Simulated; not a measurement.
**Structure relaxation of Re3Au**

Method: DFT PBE, scalar-relativistic, plane waves, PAW. Cutoff 420 eV, Γ-centred k mesh, Gaussian smearing, no spin polarisation in the final step.

Re3Au was placed on the BiF3 (D0_3) structure type (Fm-3m, No. 225), with Au in place of Bi, Re in place of F, at a guessed volume.

```yaml
crystal:
  lattice:
    - [0.00000, 3.27490, 3.27490]
    - [3.27490, 0.00000, 3.27490]
    - [3.27490, 3.27490, 0.00000]
  atoms:
    - { symbol: Re, position: [0.50000, 0.50000, 0.50000] }
    - { symbol: Re, position: [0.25000, 0.25000, 0.25000] }
    - { symbol: Re, position: [0.75000, 0.75000, 0.75000] }
    - { symbol: Au, position: [0.00000, 0.00000, 0.00000] }
```

Cell and atoms relax at zero pressure; the relaxation can't lower the symmetry of the start. After a coarse first stage the cell is made exact in the group found at 0.06 Å.

The zero of energy is the elements' standard structures at the same level; no fitted shifts are applied.

Which crystal results?

It keeps Fm-3m (No. 225). The result has the BiF3 (D0_3) structure. Conventional cell: a = 6.305 Å. Re on Wyckoff site b (1 atom of the primitive cell) is coordinated by 8 Re at 2.73 Å and 6 Au at 3.15 Å; Re on Wyckoff site c (2 atoms of the primitive cell) is coordinated by 4 Au at 2.73 Å, 4 Re at 2.73 Å and 6 Re at 3.15 Å; Au is coordinated by 8 Re at 2.73 Å and 6 Re at 3.15 Å.

Space group Fm-3m (No. 225). a = 6.305 Å, b = 6.305 Å, c = 6.305 Å, α = 90.00°, β = 90.00°, γ = 90.00°
```
atom site symmetry x y z
  Re    4b m-3m  0.5000  0.0000  0.0000
  Re    8c      -43m  0.2500  0.7500  0.7500
  Au    4a m-3m  0.0000  0.0000  0.0000
```

What are its volume, energy, density and gap?

The volume per atom is 15.67 Å³, the density is 20.02 g/cm³ and the energy over the elements is 0.64 eV/atom. The gap on the 12×12×12 mesh is 0 eV (a metal).

The final run used a 12×12×12 mesh on its 4-atom cell and 0.10 eV smearing. For metals, differences of a few meV/atom aren't resolved. Spin–orbit coupling is left out. A structure relaxed within its symmetry needn't be a true minimum. The steps took roughly 40 core-seconds in all.

Cost: 4 runs of about 0.74 core-minutes in all, on Arm Neoverse V2 (shared hosts).